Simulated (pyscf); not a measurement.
Single points on ωB97X-D3(BJ)/def2-SVP structures (PySCF, gas phase).

Q: Estimate by transition-state theory (the high-pressure limit) the rate constant of H₃C–CH₂–MgH + H₂C=CH₂ -> H₃C–CH₂–Mg–CH₂–CH₃ (singlet surface; H–Mg broken, C–Mg, C–H formed) at 298 K, with ωB97M-D3(BJ)/def2-TZVP energies (ideal gas, 1 atm, RRHO with modes under 100 cm⁻¹ raised to 100, one conformer, R ln 2 for chiral ones without a mode under 150 cm⁻¹; no tunnelling).

A: The electronic barrier is 10.3 kcal/mol and the thermal terms add +11.7, so ΔG‡ = 21.9 kcal/mol. With k_BT/h = 6.21e+12 s⁻¹ and RT = 0.592 kcal/mol, and a volume of 4.06e-20 cm³ per molecule at 1 atm, k = 2.1e-23 cm³ molecule⁻¹ s⁻¹. The product is born with the 36 kcal/mol of the reverse barrier and needs collisions to keep. Wigner's tunnelling factor for 826i cm⁻¹ would be 1.66, likely too low at so high a frequency. A shift of 1 kcal/mol in the barrier changes k by a factor 5.4. On the reactant side the descent ends in a bound adduct (not fully relaxed), 9.1 kcal/mol under the separated species and 17.0 kcal/mol under the saddle at ωB97X-D3(BJ)/def2-TZVP. On the product side the descent ends in a point that may be a rotor saddle (no frequency run), 2.5 kcal/mol over the lowest minimum found and 34.3 kcal/mol under the saddle at ωB97X-D3(BJ)/def2-TZVP. At the saddle there is also a short C–Mg contact that neither side keeps. At ωB97X-D3(BJ)/def2-TZVP the barrier from the zero used here is 7.8 kcal/mol. One saddle was located; it need not be the lowest between these sides.
